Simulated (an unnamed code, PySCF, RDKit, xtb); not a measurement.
**Solving CH2BLi, step by step**

Only the formula CH2BLi is given. Aim: find the structure of lowest free energy at 298.15 K, then its properties.

Plan: many cheap relaxations first (GFN2-xTB), then density-functional screening, relaxation at PBE0-D3(BJ)/def2-SVP, vibrations and a final energy. The numbers are computed, not measured.

8 further runs of the same task are left out: 8 set aside as unsound or not needed.

**1. Candidates**

All bonding patterns within simple valence rules are listed by program: one Lewis structure each, at most two rings and one unusual centre or charged pair. O–O, O–halogen and N–halogen bonds and N–N–N chains are not drawn. That gives 8 candidates.

```tsv
label	SMILES	spin
c003	[Li][C+]=[BH2-]	singlet
c256	[Li-]1[B+][CH2]1	singlet
c547	[Li][CH]=B	singlet
c593	[Li][CH2][B]	singlet
c634	[Li][B]=C	singlet
c711	[Li][BH-]=[CH+]	singlet
c862	[Li-]1[BH][CH+]1	singlet
c948	[Li][CH2][B]	triplet
```

Candidates are built by distance geometry, with a force field where one applies, in up to four conformers (letters a to d). 16 starts with atoms placed at random are added, to find patterns that the rules miss.

**2. Search with GFN2-xTB**

All 25 starts are relaxed the same way. One of them, c030 (atoms placed at random), in full:

Contents of start.xyz:

```xyz
5
c030
C     -0.969730    -1.376730    -0.903110
B     -0.675670    -0.202210    -0.010740
Li     0.447650     1.196090    -1.193040
H     -0.046480     0.575070     1.076860
H     -1.378050     0.081250    -1.124850
```

The run is started by

```bash
$ xtb start.xyz --gfn 2 --opt
```

Standard output (excerpt; [...] marks lines left out):

```text
* xtb version 6.7.1
[...]
          :  # basis functions                  14          :
[...]
          :  # electrons                        10          :
[...]
          :  Hamiltonian                  GFN2-xTB          :
[...]
          :  net charge                          0          :
          :  unpaired electrons                  0          :
[...]
   *** convergence criteria satisfied after 15 iterations ***
[...]
   *** GEOMETRY OPTIMIZATION CONVERGED AFTER 34 ITERATIONS ***
[...]
   *** convergence criteria satisfied after 3 iterations ***
[...]
         ::                     SUMMARY                     ::
         :::::::::::::::::::::::::::::::::::::::::::::::::::::
         :: total energy              -4.567977390348 Eh    ::
         :: gradient norm              0.000929609513 Eh/a0 ::
         :: HOMO-LUMO gap              2.899454052551 eV    ::
         ::.................................................::
         :: SCC energy                -4.667232739222 Eh    ::
         :: -> isotropic ES            0.049757964031 Eh    ::
         :: -> anisotropic ES          0.010593117398 Eh    ::
         :: -> anisotropic XC         -0.001981015724 Eh    ::
         :: -> dispersion             -0.001331507737 Eh    ::
         :: repulsion energy           0.099255348873 Eh    ::
         :: add. restraining           0.000000000000 Eh    ::
         :: total charge              -0.000000000000 e     ::
         :::::::::::::::::::::::::::::::::::::::::::::::::::::
[...]
         5        2.0000           -0.2913791              -7.9288 (HOMO)
         6                         -0.1848262              -5.0294 (LUMO)
[...]
     #   Z          covCN         q      C6AA      α(0)
     1   6          2.599    -0.337    37.582    10.025
     2   5          2.623     0.080    20.641     7.683
     3   3          1.539     0.357    37.252    18.460
     4   1          0.942    -0.107     5.818     3.771
     5   1          0.927     0.007     2.946     2.684
[...]
     #   Z sym  total        # sym  WBO       # sym  WBO       # sym  WBO
 ---------------------------------------------------------------------------
     1   6      3.929 --     2      2.356     5      0.916     3      0.647
     2   5      3.631 --     1      2.356     4      0.914     3      0.344
     3   3      1.111 --     1      0.647     2      0.344
     4   1      0.988 --     2      0.914
     5   1      1.000 --     1      0.916
 ---------------------------------------------------------------------------
[...]
molecular dipole:
                 x           y           z       tot (Debye)
 q only:        0.891       0.698      -0.660
   full:        1.463       1.119      -0.893       5.204
molecular quadrupole (traceless):
[...]
          | TOTAL ENERGY               -4.567977390348 Eh   |
          | GRADIENT NORM               0.000929609513 Eh/α |
          | HOMO-LUMO GAP               2.899454052551 eV   |
           -------------------------------------------------
[...]
```

**3. Distinct minima at GFN2-xTB**

25 of the 25 relaxations converged; 21 ended on a minimum already found. 4 distinct structures remain:

```tsv
label	start	SMILES after	spin	energy (kcal/mol)	note
c777	random and drawn	[Li]1[BH][CH]1 ‡	singlet	0.0	
c256a	drawn and random	[Li][B]=C	singlet	14.4	bonds changed
c003a	drawn	[Li][C+]=[BH2-]	singlet	36.7	
c948b	drawn	[Li]1[B][CH2]1 ‡	triplet	77.8	bonds changed
```

‡ marks the bonded skeleton alone, with all bonds drawn single: no Lewis structure was assigned that passes a check against the bond lengths.

GFN2-xTB has no spin polarisation, so it can't rank spin states and is rough for open shells.

**4. Second filter: single points**

A choice of the minima (the low ones first, few conformers of a pattern, up to a cap) and the lowest that fell apart get a single point at r2SCAN-D4/def2-SVP on the tight-binding geometry, and one at HF/STO-3G for comparison. The lowest singlets are also tried as triplets at the same geometry (label ending in t). The first, c777:

Contents of input.yaml:

```yaml
crystal:
  periodic: [false, false, false]
  atoms:
    - {symbol: C, position_ang: [0.624760, 0.477260, -0.540798]}
    - {symbol: B, position_ang: [0.808352, -0.777350, -0.088657]}
    - {symbol: Li, position_ang: [-1.256730, 0.107797, -0.352620]}
    - {symbol: H, position_ang: [0.936333, 1.440839, -0.899310]}
    - {symbol: H, position_ang: [0.977954, -1.857995, 0.298024]}
basis:
  gaussian:
    orbitals: def2-SVP
output: {orbitals: {seedname: orbitals}}
hamiltonian:
  xc: r2scan
  dispersion: d4
scf:
  lower_state_search: "off"
```

The run is started by

```bash
$ dft run input.yaml --threads 1 --pin off --max-ram 2610MiB --events-out events.jsonl --progress --plain --runs-dir runs
```

Standard output (excerpt; [...] marks lines left out):

```text
Warning: RAYON_NUM_THREADS=1 ignored (pool sized by the plan → 1); use --threads N
Functional definition: r2SCAN
  name "r2SCAN"
[...]
564 factors; their error is unknown
[...]
mean field -1945.82132157 eV, -71.5076146427 hartree, gradient 2.0e-6 eV, S^2 0.000000; 0 other end points of the search recorded, 0 dependent functions left out
reference -1945.82133445 eV, -71.5076151159 hartree; 8, 8 occupied and 39, 39 virtual orbitals, 564 factors
Total energy: -1945.83312724 eV, -71.5080484931 hartree
Checks for a lower state left out: stability, starts, cluster_reference, orbital_swaps, neighbouring_geometries, increment
```

Run time: 0.92 s. Hardware: 1 thread of Arm Neoverse V2, shared host.

Relative energies in kcal/mol, each column from its lowest structure that stays in one piece:

```tsv
label	SMILES	spin	GFN2-xTB	HF/STO-3G	r2SCAN-D4/def2-SVP
c777	[Li]1[BH][CH]1 ‡	singlet	0.0	0.0	0.0
c256a	[Li][B]=C	singlet	14.4	14.8	19.1
c003a	[Li][C+]=[BH2-]	singlet	36.7	23.8	43.7
c003at	[Li][C+]=[BH2-]	triplet	–	–	58.0
c948b	[Li]1[B][CH2]1 ‡	triplet	77.8	62.3	60.4
c777t	[Li]1[BH][CH]1 ‡	triplet	–	–	69.5
c256at	[Li][B]=C	triplet	–	–	70.6
```

‡ marks the bonded skeleton alone, with all bonds drawn single: no Lewis structure was assigned that passes a check against the bond lengths.

**5. Refinement at PBE0-D3(BJ)/def2-SVP**

3 candidates are relaxed at PBE0-D3(BJ)/def2-SVP (chosen among the lowest in one piece). The first, c777:

input.yaml: that of step 4 with these lines changed.

```diff
@@ -11,7 +11,10 @@
     orbitals: def2-SVP
-output: {orbitals: {seedname: orbitals}}
+magnetization:
+  spin_polarized: false
 hamiltonian:
-  xc: r2scan
-  dispersion: d4
+  xc: pbe0
+  dispersion: d3bj
 scf:
   lower_state_search: "off"
+relax:
+  f_tol: 0.003
```

The run is started by

```bash
$ dft run input.yaml --threads 1 --pin off --max-ram 2610MiB --events-out events.jsonl --progress --plain --runs-dir runs
```

Standard output (excerpt; [...] marks lines left out):

```text
Warning: RAYON_NUM_THREADS=1 ignored (pool sized by the plan → 1); use --threads N
[...]
Functional definition: PBE0
  name "PBE0"
[...]
579 factors; integrals over basis functions are off by at most 2.4e-4 eV
[...]
mean field -1944.25980953 eV, -71.4502301336 hartree, gradient 2.6e-6 eV, S^2 0.000000; 0 other end points of the search recorded, 0 dependent functions left out
[...]
reference -1944.25984205 eV, -71.4502313288 hartree; 8, 8 occupied and 39, 39 virtual orbitals, 579 factors
relax step   1: F+E_penalty+E_count = -1944.31642088 eV  Δ(F+E_penalty+E_count) = +0.000e0 eV  max|allowed force component| = 1.269e0 eV/Å  Δτ_max = 0.0000 Å  (14 SCF iters, accepted)
[...]
relax step   7: F+E_penalty+E_count = -1944.39576650 eV  Δ(F+E_penalty+E_count) = -6.523e-5 eV  max|allowed force component| = 3.521e-3 eV/Å  Δτ_max = 0.0030 Å  (14 SCF iters, accepted)
[...]
relax step   8: F+E_penalty+E_count = -1944.39576715 eV  Δ(F+E_penalty+E_count) = -6.584e-7 eV  max|allowed force component| = 1.517e-3 eV/Å  Δτ_max = 0.0004 Å  (9 SCF iters, accepted)
Total energy: -1944.39580439 eV, -71.4552278524 hartree
Atom 0 at     0.726229     0.480230    -0.544213 Å, force    -0.000456     0.001087    -0.000481 eV/Å
Atom 1 at     0.866191    -0.769576    -0.093957 Å, force     0.000471    -0.001517     0.000529 eV/Å
Atom 2 at    -1.206295     0.078288    -0.343406 Å, force     0.000110    -0.000291     0.000108 eV/Å
Atom 3 at     0.833516     1.492665    -0.915275 Å, force     0.000229     0.000393    -0.000081 eV/Å
Atom 4 at     0.871028    -1.891056     0.313490 Å, force    -0.000354     0.000328    -0.000076 eV/Å
Dipole moment:    -1.310221     0.095103     0.002527 e Å
Checks for a lower state left out: stability, starts, cluster_reference, orbital_swaps, neighbouring_geometries, increment
```

It took 6.6 s on 1 thread of Arm Neoverse V2, shared host.

Energy change by step (eV): 0.0000, -0.0481, -0.0678, -0.0671, -0.0770, -0.0793, -0.0793, -0.0793.

After the run. Bond lengths: C1–B2 1.336 Å, C1–Li3 1.984 Å, B2–Li3 2.253 Å, C1–H4 1.084 Å, B2–H5 1.193 Å. Angles: C1–B2–Li3 60.9°, B2–C1–Li3 83.0°, C1–Li3–B2 36.0°, C1–B2–H5 174.2°, Li3–B2–H5 113.3°, B2–C1–H4 168.3°, Li3–C1–H4 108.7°.

**6. Ranking at PBE0-D3(BJ)/def2-SVP**

```tsv
label	spin	r2SCAN-D4/def2-SVP (kcal/mol)	PBE0-D3(BJ)/def2-SVP, relaxed (kcal/mol)	time	note
c003a	singlet	43.7	0.0	29 s	same minimum as c777
c777	singlet	0.0	0.0	6.6 s	
c256a	singlet	19.1	18.1	5.7 s
```

c003a: Bond lengths: C1–B2 1.336 Å, C1–Li3 1.984 Å, B2–Li3 2.253 Å, B2–H4 1.193 Å, C1–H5 1.084 Å. Angles: C1–B2–Li3 60.9°, B2–C1–Li3 83.0°, C1–Li3–B2 36.0°, C1–B2–H4 174.2°, Li3–B2–H4 113.3°, B2–C1–H5 168.3°, Li3–C1–H5 108.7°.

c777: Bond lengths: C1–B2 1.336 Å, C1–Li3 1.984 Å, B2–Li3 2.253 Å, C1–H4 1.084 Å, B2–H5 1.193 Å. Angles: C1–B2–Li3 60.9°, B2–C1–Li3 83.0°, C1–Li3–B2 36.0°, C1–B2–H5 174.2°, Li3–B2–H5 113.3°, B2–C1–H4 168.3°, Li3–C1–H4 108.7°.

c256a: Bond lengths: C1–B2 1.409 Å, B2–Li3 2.118 Å, C1–H4 1.098 Å, C1–H5 1.098 Å. Angles: C1–B2–Li3 180.0°, B2–C1–H4 122.6°, B2–C1–H5 122.6°, H4–C1–H5 114.7°.

**7. Are they minima? Harmonic frequencies**

The lowest few in one piece go on as finalists. Harmonic vibrations at PBE0-D3(BJ)/def2-SVP test each finalist and give the zero-point energy and the thermal terms. The first, c777:

Contents of input.yaml:

```yaml
basis:
  gaussian:
    orbitals: def2-SVP
crystal:
  periodic: [false, false, false]
  atoms:
    - {symbol: C, position_ang: [0.726229, 0.480230, -0.544213]}
    - {symbol: B, position_ang: [0.866191, -0.769576, -0.093957]}
    - {symbol: Li, position_ang: [-1.206295, 0.078288, -0.343406]}
    - {symbol: H, position_ang: [0.833516, 1.492665, -0.915275]}
    - {symbol: H, position_ang: [0.871028, -1.891056, 0.313490]}
magnetization:
  spin_polarized: false
hamiltonian:
  xc: pbe0
  dispersion: d3bj
scf:
  lower_state_search: off
phonons: {}
```

The run is started by

```bash
$ dft run input.yaml --threads 1 --pin off --max-ram 2610MiB --events-out events.jsonl --progress --plain --runs-dir runs
```

Standard output (excerpt; [...] marks lines left out):

```text
Warning: RAYON_NUM_THREADS=1 ignored (pool sized by the plan → 1); use --threads N
[... 2 set-up lines as earlier in the session ...]
[...]
579 factors; integrals over basis functions are off by at most 2.4e-4 eV
[...]
mean field -1944.33902437 eV, -71.4531412252 hartree, gradient 2.2e-6 eV, S^2 0.000000; 0 other end points of the search recorded, 0 dependent functions left out
[...]
reference -1944.33906165 eV, -71.4531425952 hartree; 8, 8 occupied and 39, 39 virtual orbitals, 579 factors
[...]
579 factors; integrals over basis functions are off by at most 2.4e-4 eV
mean field -1944.33899941 eV, -71.4531403078 hartree, gradient 2.2e-6 eV, S^2 0.000000; 0 other end points of the search recorded, 0 dependent functions left out
[...]
reference -1944.33903678 eV, -71.4531416815 hartree; 8, 8 occupied and 39, 39 virtual orbitals, 579 factors
[...]
579 factors; integrals over basis functions are off by at most 2.4e-4 eV
[...]
mean field -1944.33901060 eV, -71.4531407191 hartree, gradient 2.6e-6 eV, S^2 0.000000; 0 other end points of the search recorded, 0 dependent functions left out
[...]
reference -1944.33904787 eV, -71.4531420890 hartree; 8, 8 occupied and 39, 39 virtual orbitals, 579 factors
Total energy: -1944.39580632 eV, -71.4552279236 hartree
Atom 0 at     0.726229     0.480230    -0.544213 Å, force    -0.000587     0.001417    -0.000598 eV/Å
Atom 1 at     0.866191    -0.769576    -0.093957 Å, force     0.000431    -0.001828     0.000642 eV/Å
Atom 2 at    -1.206295     0.078288    -0.343406 Å, force     0.000273    -0.000269     0.000096 eV/Å
Atom 3 at     0.833516     1.492665    -0.915275 Å, force     0.000213     0.000360    -0.000067 eV/Å
Atom 4 at     0.871028    -1.891056     0.313490 Å, force    -0.000330     0.000320    -0.000073 eV/Å
Dipole moment:    -1.310221     0.095103     0.002526 e Å
Vibrations: 265.42 513.36 526.05 607.10 707.70 756.70 1654.96 2775.64 3359.95 cm⁻¹, zero-point energy 0.692258 eV
Checks for a lower state left out: stability, starts, cluster_reference, orbital_swaps, neighbouring_geometries, increment
```

Wall time 18 s (1 thread of Arm Neoverse V2, shared host).

**8. Thermal terms of the finalists**

At 298.15 K and 1 atm, ideal gas, rigid rotor and harmonic oscillator:

```tsv
label	SMILES	spin	point group	lowest mode (cm⁻¹)	zero-point (kcal/mol)	G − E (kcal/mol)
c777	[Li]1[BH][CH]1 ‡	singlet	Cs	265	16.0	0.9
c256a	[Li][B]=C	singlet	C2v	189	16.0	1.2
```

‡ marks the bonded skeleton alone, with all bonds drawn single: no Lewis structure was assigned that passes a check against the bond lengths.

**9. Last filter: a higher level**

Each finalist gets a single point at CCSD(T)/def2-TZVPP.

c777, CCSD(T)/def2-TZVPP:

Contents of input.yaml:

```yaml
crystal:
  periodic: [false, false, false]
  atoms:
    - {symbol: C, position_ang: [0.726229, 0.480230, -0.544213]}
    - {symbol: B, position_ang: [0.866191, -0.769576, -0.093957]}
    - {symbol: Li, position_ang: [-1.206295, 0.078288, -0.343406]}
    - {symbol: H, position_ang: [0.833516, 1.492665, -0.915275]}
    - {symbol: H, position_ang: [0.871028, -1.891056, 0.313490]}
basis:
  gaussian:
    orbitals: def2-TZVPP
correlation:
  method: ccsd_t
  frozen_orbitals: {C: 1, Li: 0, H: 0, B: 1}
```

The run is started by

```bash
$ dft run input.yaml --threads 1 --pin off --max-ram 2610MiB --events-out events.jsonl --progress --plain --runs-dir runs
```

Standard output (excerpt; [...] marks lines left out):

```text
Warning: RAYON_NUM_THREADS=1 ignored (pool sized by the plan → 1); use --threads N
Functional definition: HF
  name "HF"
[...]
682 factors; integrals over basis functions are off by at most 8.4e-4 eV
[...]
mean field -1935.28346046 eV, -71.1203553898 hartree, gradient 2.6e-6 eV, S^2 0.000000; 0 other end points of the search recorded, 0 dependent functions left out
2 core orbitals not correlated: weight in the atoms' cores, before any rotation towards them, 1.000 or more for the frozen orbitals, at most 0.000 for the correlated occupied ones
reference -1935.28346046 eV, -71.1203553898 hartree; 6, 6 occupied and 101, 101 virtual orbitals, 682 factors
second order -8.49667186 eV of doubles, -0.00000000 eV of singles
cycle   1  -8.69580019 eV  change   -2.0e-1 eV  update   7.4e-2
[...]
cycle  10  -9.00307461 eV  change    1.4e-5 eV  update   1.0e-5
perturbative correction -0.44045040 eV, -0.0161862536 hartree
Total energy: -1944.72698547 eV, -71.4673985326 hartree
```

Run time: 3.9 s. Hardware: 1 thread of Arm Neoverse V2, shared host; peak memory 0.41 GiB.

**10. c256a at CCSD(T)/def2-TZVPP**

Contents of input.yaml:

```yaml
crystal:
  periodic: [false, false, false]
  atoms:
    - symbol: C
      position_ang: [1.485588, -1.062768, 0.714136]
    - symbol: B
      position_ang: [0.256974, -1.216594, 1.387167]
    - symbol: Li
      position_ang: [-1.589618, -1.447870, 2.398706]
    - symbol: H
      position_ang: [2.185686, -1.894474, 0.562602]
    - symbol: H
      position_ang: [1.817617, -0.101875, 0.300285]
basis:
  gaussian:
    orbitals: def2-TZVPP
correlation:
  method: ccsd_t
  frozen_orbitals: {C: 1, Li: 0, H: 0, B: 1}
```

The run is started by

```bash
$ dft run input.yaml --threads 1 --pin off --max-ram 2610MiB --events-out events.jsonl --progress --plain --runs-dir runs
```

Standard output (excerpt; [...] marks lines left out):

```text
Warning: RAYON_NUM_THREADS=1 ignored (pool sized by the plan → 1); use --threads N
[... 2 set-up lines as earlier in the session ...]
[...]
683 factors; integrals over basis functions are off by at most 9.6e-4 eV
[...]
mean field -1934.78837342 eV, -71.1021612766 hartree, gradient 1.4e-6 eV, S^2 0.000000; 0 other end points of the search recorded, 0 dependent functions left out
2 core orbitals not correlated: weight in the atoms' cores, before any rotation towards them, 1.000 or more for the frozen orbitals, at most 0.000 for the correlated occupied ones
reference -1934.78837342 eV, -71.1021612766 hartree; 6, 6 occupied and 101, 101 virtual orbitals, 683 factors
second order -7.98076124 eV of doubles, -0.00000000 eV of singles
cycle   1  -8.44285700 eV  change   -4.6e-1 eV  update   7.1e-2
[...]
cycle  10  -8.74507322 eV  change    5.0e-6 eV  update   1.2e-5
perturbative correction -0.37069673 eV, -0.0136228537 hartree
Total energy: -1943.90414338 eV, -71.4371596437 hartree
```

It took 4.2 s on 1 thread of Arm Neoverse V2, shared host; peak memory 0.41 GiB.

**11. Putting it together**

Energies in kcal/mol from c777; G adds the thermal terms to the CCSD(T)/def2-TZVPP energy. The columns left of the relaxed level are at the tight-binding geometries.

```tsv
label	SMILES	spin	GFN2-xTB	HF/STO-3G	r2SCAN-D4/def2-SVP	PBE0-D3(BJ)/def2-SVP	HF/def2-TZVPP	MP2/def2-TZVPP	CCSD(T)/def2-TZVPP	G	share at equilibrium	T1
c777	[Li]1[BH][CH]1 ‡	singlet	0.0	0.0	0.0	0.0	0.0	0.0	0.0	0.0	100.0 %	0.014
c256a	[Li][B]=C	singlet	14.4	14.8	19.1	18.1	11.4	23.3	19.0	19.3	< 0.1 %	0.013
```

‡ marks the bonded skeleton alone, with all bonds drawn single: no Lewis structure was assigned that passes a check against the bond lengths.

Lowest found: c777, `[Li]1[BH][CH]1` ‡, a singlet of point group Cs. Bond lengths: C1–B2 1.336 Å, C1–Li3 1.984 Å, B2–Li3 2.253 Å, C1–H4 1.084 Å, B2–H5 1.193 Å. Angles: C1–B2–Li3 60.9°, B2–C1–Li3 83.0°, C1–Li3–B2 36.0°, C1–B2–H5 174.2°, Li3–B2–H5 113.3°, B2–C1–H4 168.3°, Li3–C1–H4 108.7°.

```xyz
5

C     0.7262    0.4802   -0.5442
B     0.8662   -0.7696   -0.0940
Li   -1.2063    0.0783   -0.3434
H     0.8335    1.4927   -0.9153
H     0.8710   -1.8911    0.3135
```

‡ marks the bonded skeleton alone, with all bonds drawn single: no Lewis structure was assigned that passes a check against the bond lengths.

**12. Density, orbitals and dipole (PBE0/def2-TZVPD)**

Contents of input.yaml:

```yaml
crystal:
  periodic: [false, false, false]
  atoms:
    - {symbol: C, position_ang: [0.726229, 0.480230, -0.544213]}
    - {symbol: B, position_ang: [0.866191, -0.769576, -0.093957]}
    - {symbol: Li, position_ang: [-1.206295, 0.078288, -0.343406]}
    - {symbol: H, position_ang: [0.833516, 1.492665, -0.915275]}
    - {symbol: H, position_ang: [0.871028, -1.891056, 0.313490]}
basis:
  gaussian:
    orbitals: def2-TZVPD
hamiltonian:
  xc: pbe0
output: {forces: true, orbitals: {seedname: orbitals}}
```

The run is started by

```bash
$ dft run input.yaml --threads 1 --pin off --max-ram 2610MiB --events-out events.jsonl --progress --plain --runs-dir runs
```

Standard output (excerpt; [...] marks lines left out):

```text
Warning: RAYON_NUM_THREADS=1 ignored (pool sized by the plan → 1); use --threads N
[... 2 set-up lines as earlier in the session ...]
[...]
606 factors; their error is unknown
[...]
mean field -1946.46082675 eV, -71.5311160244 hartree, gradient 5.4e-5 eV, S^2 0.000000; 0 other end points of the search recorded, 0 dependent functions left out
[...]
reference -1946.46086933 eV, -71.5311175893 hartree; 8, 8 occupied and 101, 101 virtual orbitals, 606 factors
Total energy: -1946.46086933 eV, -71.5311175893 hartree
Atom 0 at     0.726229     0.480230    -0.544213 Å, force     0.095218    -0.272831     0.096349 eV/Å
Atom 1 at     0.866191    -0.769576    -0.093957 Å, force     0.013179     0.303137    -0.110560 eV/Å
Atom 2 at    -1.206295     0.078288    -0.343406 Å, force    -0.055555     0.027773    -0.008516 eV/Å
Atom 3 at     0.833516     1.492665    -0.915275 Å, force    -0.040639    -0.354765     0.130171 eV/Å
Atom 4 at     0.871028    -1.891056     0.313490 Å, force    -0.012203     0.296685    -0.107445 eV/Å
Dipole moment:    -1.290347     0.070897     0.010761 e Å
```

Wall time 1.7 s (1 thread of Arm Neoverse V2, shared host).

(Part 1 of 2 ends here.)
